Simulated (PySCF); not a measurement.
**Partners of boron trifluoride**

Gas-phase complexes of boron trifluoride, each in one structure from a short search with a few starts, optimised by PBE0-D3(BJ)/def2-SVPD; other ways of binding may lie lower. Energies in kcal/mol, wB97M-D3(BJ)/def2-SVPD, counterpoise-corrected (PySCF): interaction is complex less parts frozen as they stand in it, binding adds what it costs to deform them. Contacts are written partner···boron trifluoride; electrostatic, Pauli and orbital are terms of the uncorrected same energy, whose rest is dispersion or correlation.

3 other partners are left out, for which the search missed the form known or expected to bind best.

Frequency runs check only 4 of the 7 structures; these show no clear imaginary mode.

Order these partners of boron trifluoride by binding energy, strongest first: methanol, dimethyl sulfide, dimethyl ether, acetonitrile, ethylene, formaldehyde, methylamine.

methylamine (-29.4), dimethyl ether (-16.5), methanol (-14.6), dimethyl sulfide (-10.9), formaldehyde (-9.8), acetonitrile (-9.0), ethylene (-3.5).
| partner | contact | distance (Å) | binding | interaction | electrostatic | Pauli | orbital |
| --- | --- | --- | --- | --- | --- | --- | --- |
| methylamine | N···B | 1.64 | -29.4 | -54.3 | -110.0 | 143.1 | -87.5 |
| dimethyl ether | O···B | 1.66 | -16.5 | -35.8 | -75.5 | 101.2 | -61.6 |
| methanol | O···B | 1.67 | -14.6 | -32.0 | -72.5 | 97.4 | -57.0 |
| dimethyl sulfide | S···B | 2.12 | -10.9 | -28.7 | -60.4 | 86.1 | -54.4 |
| formaldehyde | O···B | 1.75 | -9.8 | -23.3 | -53.9 | 75.1 | -44.6 |
| acetonitrile | N···B | 1.70 | -9.0 | -27.5 | -66.4 | 100.9 | -63.3 |
| ethylene | C···B | 2.97 | -3.5 | -3.8 | -5.9 | 6.1 | -3.6 |

Cost: 11 timed runs behind this (inputs of 8 to 13 atoms) needed 22 s to 14 min of wall time each (median 63 s), on one thread of various AMD EPYC and Arm Neoverse processors. The hosts were shared with other jobs, which can slow a run.
